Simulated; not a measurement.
Job for the program: U-PBE/cc-pV(T+d)Z on ClO, 2S+1 = 2, a point of a bond scan (R = 6.319 Å). Files ending in .json are basis or fitting sets from the Basis Set Exchange.

Input:
```yaml
crystal:
  periodic: [false, false, false]
  atoms:
    - {symbol: Cl, position_ang: [-0.00000000, -0.00000000, -0.50551674]}
    - {symbol: O, position_ang: [0.00000000, 0.00000000, 5.81344254]}
basis:
  gaussian:
    orbitals: cc-pV_T+d_Z.json
hamiltonian:
  xc: {name: PBE}
magnetization: {spin_polarized: true, initial_magnetization: 1}
```

It printed:

```
Functional definition: PBE
[...]
integrals: 0.01 GiB planned
484 factors; their error is unknown
mean field: 0.12 GiB planned
mean field evaluation 1: about -14496.4507 eV, gradient 7.3e1 eV
mean field evaluation 2: about -13863.4868 eV, gradient 1.8e2 eV
mean field evaluation 4: about -14539.4175 eV, gradient 3.4e1 eV
mean field evaluation 8: about -14496.4729 eV, gradient 7.1e1 eV
mean field evaluation 16: about -14557.2891 eV, gradient 4.3e-1 eV
mean field evaluation 32: about -14557.2848 eV, gradient 8.5e-1 eV
mean field evaluation 64: about -14557.2878 eV, gradient 3.6e-5 eV
mean field evaluation 96: about -14557.2860 eV, gradient 5.5e-1 eV
mean field evaluation 128: about -14517.9476 eV, gradient 4.2e1 eV
mean field evaluation 160: about -14557.2878 eV, gradient 2.7e-4 eV
mean field evaluation 192: about -14557.2865 eV, gradient 5.2e-2 eV
mean field evaluation 224: about -14543.5574 eV, gradient 2.9e1 eV
mean field evaluation 256: about -14549.7642 eV, gradient 1.5e1 eV
mean field -14557.28783753 eV, -534.9704607450 hartree, gradient 1.9e-6 eV, S^2 1.755364; 13 other end points of the search recorded, 0 dependent functions left out
reference -14557.28786874 eV, -534.9704618922 hartree; 13, 12 occupied and 56, 57 virtual orbitals, 484 factors
Total energy: -14557.28786874 eV, -534.9704618922 hartree
```

The calculation finished and met its thresholds. Its determinant has ⟨S²⟩ = 1.76, a mixture of spin states.

Cost: very roughly 24 core-seconds.
